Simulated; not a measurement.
SbH2⁺, singlet: the ladder up to full CI

Geometry: a point of a breathe scan, not a stationary point.

```xyz
3

Sb    0.0000   -0.0393    0.0000
H     0.0000    2.3762   -2.4242
H     0.0000    2.3763    2.4241
```

Basis def2-SVP with its core potentials. Correlated methods freeze the noble-gas cores and the filled d shells of p-block atoms, which leaves 6 electrons in 27 orbitals. Prefix R: restricted or restricted open-shell reference; prefix U: unrestricted. Active spaces: pair = (2e, 2o) about the gap; valence = (6e, 6o) chosen from the atoms' valence shells. No spin–orbit coupling is included; scalar relativity enters through the core potentials alone.

Full CI is exact within this basis and frozen core; it isn't the basis-set limit. The frozen core follows each run's orbitals, which can shift R against U totals by a few meV for light atoms and by up to 0.1 eV past Ca.

The UHF ⟨S²⟩ is 1.953, the T1 diagnostic (RCCSD) is 0.0700 and the largest doubles amplitude (RCCSD) is 0.507.

```csv
level,E − E(full CI) (kJ/mol),share of correlation (%),wall time
RHF,691.3,0.00,–
RMP2,288.6,58.25,–
CISD,179.9,73.98,2.7 s
RCCSD*,23.7,96.57,–
RCCSD(T)*,-36.0,105.21,30 s
BCCD(T)*,-40.4,105.84,12 s
RCCSDT*,-35.2,105.09,–
RCCSDT(Q)*,15.9,97.69,17 s
RCCSDTQ*,-2.0,100.29,53 s
CASSCF (valence space),113.6,83.57,–
NEVPT2 (valence space),26.8,96.13,3.9 s
MRCISD (valence space),2.2,99.69,–
MRCISD+Q (valence space),-2.0,100.29,5.5 s
```

An asterisk marks runs whose energy the program itself flagged as in doubt.

The correlation energy at full CI, counted from RHF, is -7.165 eV. That run took 30 s on 1 thread of Intel Xeon, shared host over 2,148,761 determinants.

Run but not shown, since their state or frozen core can't be matched to the reference's or they repeat it: UHF, UMP2, UCCSD, UCCSD(T), UCCSDT, UCCSDT(Q), CASSCF (pair space), NEVPT2 (pair space), MRCISD (pair space), MRCISD+Q (pair space).

Times hold each run's SCF and search for its determinant on a shared host, so for small cases they say little of a method's own cost; they ran on 1 thread of Intel Xeon.

Not variational, and here over 5 meV under the exact energy: RCCSD(T), BCCD(T), RCCSDT, RCCSDTQ, MRCISD+Q (valence space).

The full-CI state has the irrep A1 of C2v, in the program's axes.

Natural occupations of full CI about the gap: 1.938 1.294 1.293 0.697 0.697 0.035 0.010 0.009 0.007 0.007; effectively unpaired electrons, Σ n²(2−n)², 3.34. No single determinant describes this state well, so single-reference rows can miss without a flag.
